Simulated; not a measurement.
Gas-phase enthalpy of formation at 298 K, by the atomisation route, of FC(F)(F)C(F)(F)F (SMILES; C2F6, 1,1,1,2,2,2-hexafluoroethane). Each molecule is optimised on its own at B3LYP-D3(BJ)/def2-TZVP, one conformer each, not searched for the lowest. Cores are frozen in the correlated levels unless marked. UHF or UKS for open shells. Spin-orbit coupling is left out. Non-relativistic. Basis-set limits of correlation are two-point, X^-3; Hartree-Fock from the larger set. Thermal terms are rigid-rotor harmonic-oscillator values from B3LYP-D3(BJ) frequencies at 298.15 K and 1 atm. 1 Eh = 627.5095 kcal/mol.

```
species           count  E, CCSD(T)/CBS(cc-pVTZ,cc-pVQZ) (Eh)  E, PBE/def2-TZVPD (Eh)  measured ΔHf at 0 K (kcal/mol)  H(298) - H(0) of the element (kcal/mol)
----------------  -----  ---------------------------------------------  -------------------------------  ------------------------------  ---------------------------------------
FC(F)(F)C(F)(F)F      1                                     -674.83421                       -674.94197                               -                                        -
C atom                2                                      -37.78949                        -37.79605                          169.98                                     0.25
F atom                6                                      -99.66606                        -99.67049                           18.47                                     1.05
```

Molecule: zero-point energy 18.19, H(298) - H(0) 4.84 kcal/mol. The route leaves out scalar relativity and anharmonic zero-point terms, the atoms' spin-orbit terms, and in the frozen-core level the core correlation. Atomic data: G2/97 table in ASE.

Measured: -322.8 kcal/mol (Active Thermochemical Tables 1.112 (ions: stationary electron), as tabulated in the package chemicals).

Task: Work out De, D0 and ΔHf at 0 and 298 K at both levels, and their errors against the measured value.

Result: 
The atoms' values sum to 450.78 (0 K) and 6.80 (thermal), in kcal/mol.
- CCSD(T)/CBS(cc-pVTZ,cc-pVQZ): De = 789.95; D0 = 789.95 - 18.19 = 771.76; ΔHf(0 K) = 450.78 - 771.76 = -320.98; ΔHf(298 K) = -320.98 + 4.84 - 6.80 = -322.94; error -0.1.
- PBE/def2-TZVPD: De = 832.66; D0 = 832.66 - 18.19 = 814.47; ΔHf(0 K) = 450.78 - 814.47 = -363.69; ΔHf(298 K) = -363.69 + 4.84 - 6.80 = -365.65; error -42.8.
